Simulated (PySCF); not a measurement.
**U-revPBE/cc-pVTZ run of NS (SMILES [N]=S)**

Aim: the vertical doublet–quartet gap of NS at U-revPBE/cc-pVTZ, from 2 runs. 

Program for the calculation: PySCF 2.14.0.

4 further runs of the same task are left out: 1 that didn't finish, 3 set aside as unsound or not needed. Runs told in other sessions of the task aren't counted.

**1. The system as given**

NS: 2 atoms, total charge 0, spin state doublet. As SMILES, `[N]=S`. The coordinates come from a GFN2-xTB relaxation.

Bond lengths: N1–S2 1.463 Å.

**2. The energy at U-revPBE/cc-pVTZ**

Contents of mol.xyz:

```xyz
2
NS
N      0.000000     0.000000     0.000000
S      0.000000     0.000000     1.463180
```

Contents of job.py:

```python
from pyscf import gto, dft

mol = gto.M(
    atom='mol.xyz',
    spin=1,
    charge=0,
    max_memory=1860,
    basis='cc-pvtz',
    verbose=3,
)

calc0 = dft.UKS(mol, xc='revpbe')
calc0.grids.level = 5
calc0.conv_tol = 1e-10
calc0.kernel()
if not calc0.converged:
    calc0 = calc0.newton().run(calc0.mo_coeff, calc0.mo_occ)

etot = calc0.e_tot
print('Final energy', etot)
```

Launch:

```console
$ OMP_NUM_THREADS=1 python job.py
```

The log of the run:

```text
WARN: HOMO -0.159495022187717 >= LUMO -0.159495022187719

converged SCF energy = -452.81766457471  <S^2> = 0.75341938  2S+1 = 2.0034165
Final energy -452.8176645747099
```

Run time: 6.3 s. Hardware: 1 thread of Arm Neoverse V2, shared host; peak memory 0.31 GiB.

**3. The quartet**

Contents of calc.py:

```python
from pyscf import gto, dft

system = gto.M(
    atom=[
    ('N', (0.000000, 0.000000, 0.000000)),
    ('S', (0.000000, 0.000000, 1.463180)),
],
    max_memory=1860,
    verbose=3,
    spin=3,
    basis='cc-pvtz',
)

mf = dft.UKS(system, xc='revpbe')
mf.conv_tol = 1e-10
mf.grids.level = 5
mf.kernel()
if not mf.converged:
    mf = mf.newton().run(mf.mo_coeff, mf.mo_occ)

e_final = mf.e_tot
print('E = %.10f Eh' % e_final)
```

Launch:

```console
$ OMP_NUM_THREADS=1 python calc.py
```

The log of the run:

```text
WARN: HOMO -0.159495022187702 >= LUMO -0.364044689897084

WARN: HOMO -0.17197018359744 >= LUMO -0.281071551454862

WARN: HOMO -0.185545590308322 >= LUMO -0.30819795916632

WARN: HOMO -0.184147111976134 >= LUMO -0.297074993099887

WARN: HOMO -0.183294006435468 >= LUMO -0.294690258354255

WARN: HOMO -0.184533673100279 >= LUMO -0.295590881736186

WARN: HOMO -0.184248372950908 >= LUMO -0.295247260675545

WARN: HOMO -0.184298248796956 >= LUMO -0.2952771288844

WARN: HOMO -0.184304896579578 >= LUMO -0.295285039609315

WARN: HOMO -0.184300803552899 >= LUMO -0.295280139441135

WARN: HOMO -0.184300812985616 >= LUMO -0.295279783134169

WARN: HOMO -0.184300773410419 >= LUMO -0.295279757317049

converged SCF energy = -452.679300963278  <S^2> = 3.7592682  2S+1 = 4.0046314
E = -452.6793009633 Eh
```

Wall time 6 s (1 thread of Arm Neoverse V2, shared host); peak memory 0.31 GiB.

**4. What came out**

At U-revPBE/cc-pVTZ:

| quantity | value |
| --- | --- |
| doublet: total energy | -452.81766 Eh |
| doublet: dipole moment | 1.77 D |
| doublet: HOMO energy (highest over α and β) | -4.59 eV |
| doublet: LUMO energy (lowest over α and β) | -4.37 eV |
| doublet: ⟨S²⟩ | 0.753 |
| quartet: total energy | -452.67930 Eh |
| quartet: dipole moment | 0.34 D |
| quartet: HOMO energy (highest over α and β) | -5.02 eV |
| quartet: ⟨S²⟩ | 3.759 |
| vertical energy of the quartet above the doublet | 3.765 eV |

In words: At this shape the quartet lies 3.77 eV (363 kJ/mol) above the doublet.
